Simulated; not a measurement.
System: pyridine, C5H5N, net charge 0, singlet state. 
Geometry from a B3LYP-D3(BJ)/def2-TZVP optimisation:
SMILES: c1ccncc1
```xyz
11

N     -0.0083    -0.0086     1.4115
C      0.0081     0.0084    -1.3785
C     -0.0095     1.1349     0.7265
C      0.0010    -1.1436     0.7127
C      0.0094    -1.1892    -0.6767
C     -0.0015     1.1973    -0.6623
H      0.0145     0.0150    -2.4610
H     -0.0171     2.0459     1.3156
H      0.0018    -2.0618     1.2907
H      0.0168    -2.1411    -1.1908
H     -0.0029     2.1554    -1.1648
```

Wanted: atomisation energy (electronic, to ground-state atoms), in kcal/mol. Valence correlation only, unless marked. Open shells are spin-unrestricted. No spin-orbit coupling. Non-relativistic. The coupled-cluster limit lacks core correlation, which all-electron functionals hold. CBS(X,Y): correlation extrapolated as X^-3; Hartree-Fock from the larger set. The bracket is a focal-point correction in the basis named.

The Hartree-Fock reference is unstable (checked in the largest basis), which strains HF and MP2. 

```tsv
level	program	atomisation energy (kcal/mol)
B3LYP/def2-TZVPD	unnamed code	1234.6
CAM-B3LYP/def2-TZVPD	unnamed code	?
B2GP-PLYP-D4/def2-TZVPD	unnamed code + dftd4	1229.3
B2GP-PLYP/def2-TZVPD	unnamed code	1226.7
SCS-MP2/6-31G	unnamed code	1071.1
SCS-MP2/cc-pVDZ	unnamed code	1154.9
RI-MP2/CBS(cc-pVTZ,cc-pVQZ)+[CCSD(T)-MP2]/cc-pVTZ	unnamed code	1234.4
```

Q: What belongs in the gaps?

A: 
- CAM-B3LYP/def2-TZVPD, atomisation energy (kcal/mol): 1240.6
